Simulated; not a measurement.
Reaction: C2H6O (methoxymethane, SMILES COC) + H+ → C2H7O+ (SMILES C[OH+]C)
Each species at its own B3LYP-D3(BJ)/def2-TZVP minimum.

Total energies in hartree. UHF or UKS for unpaired electrons; spin-orbit terms are left out. Cores are frozen in correlated methods. No relativity.

```csv
species,HF/cc-pVTZ,CCSD(T)/cc-pVTZ,HF/cc-pVQZ,CCSD(T)/cc-pVQZ,CCSD(T)/cc-pVDZ,CCSDT(Q)/cc-pVDZ
1: C2H6O (SMILES COC),-154.12617,-154.77674,-154.13765,-154.82561,-154.60621,-154.60785
2: C2H7O+ (SMILES [OH+](C)C),-154.44921,-155.09317,-154.46016,-155.13980,-154.92578,-154.92741
```

**Question.** Work out the proton affinity (enthalpy at 298 K, B3LYP-D3(BJ) rigid-rotor harmonic-oscillator terms), positive where energy is released in kcal/mol: take Hartree-Fock from cc-pVQZ, extrapolate the CCSD(T) correlation energy as X^-3 (X = 3, 4), and add CCSDT(Q) - CCSD(T) in cc-pVDZ. The further terms named in the bracket sum to -0.01143 hartree. 1 hartree = 627.51 kcal/mol.

**Answer.** 
Species 1: correlation (64·(-0.68796) - 27·(-0.65057))/37 = -0.71524; step -0.00164; E1 = -154.13765 + (-0.71524) + (-0.00164) = -154.85453
H+ has no electrons: E = 0
Species 2: correlation (64·(-0.67964) - 27·(-0.64396))/37 = -0.70568; step -0.00163; E2 = -154.46016 + (-0.70568) + (-0.00163) = -155.16747
+1·E1 -1·E2 -0.01143 = 0.30151 hartree = 189.2 kcal/mol.
